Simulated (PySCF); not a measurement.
Molecule: methyl propiolate (C#CC(=O)OC, C₄H₄O₂).

Atom-mapped SMILES (the numbers label the heavy atoms): `[CH:1]#[C:2][C:3](=[O:4])[O:5][CH3:6]`. Hydrogens are named by the atom that carries them.

Geometry PBE0-D3(BJ)/def2-SVP throughout; GIAO in PySCF 2.14.0 with density-fitted response routines, gas phase, one conformer, non-relativistic; equivalent atoms averaged; functional PBE0.

For orientation, def2-SVP gives these shifts δ (against TMS, H2O at the same level): C3 147.7, C1 74.0, C2 73.2, C6 49.2, O4 432.2, O5 183.4, H(C1) 2.24, H(C6) 3.39 ppm.

A run gave: C3 142.7, C1 70.9, C2 68.5, C6 49.8, O4 400.4, O5 163.8, H(C1) 2.31, H(C6) 3.54 ppm (shifts δ (against TMS, H2O at the same level)).

Q: Which basis set was used in that run?
A. 6-31G
B. STO-3G
C. 6-31G*
D. def2-TZVP
E. cc-pVTZ

A: C. O4 tells them apart best: 6-31G* gives 400.4, STO-3G gives 420.5, 6-31G gives 431.4, def2-TZVP gives 442.9, cc-pVTZ gives 443.8 ppm.

Time and hardware: 6 timed runs behind this (inputs of 10 atoms) took 2.6 to 33 s of wall time each (median 6.5 s), on one thread of AMD EPYC 7B13 (where recorded). Some hosts were shared with other jobs.
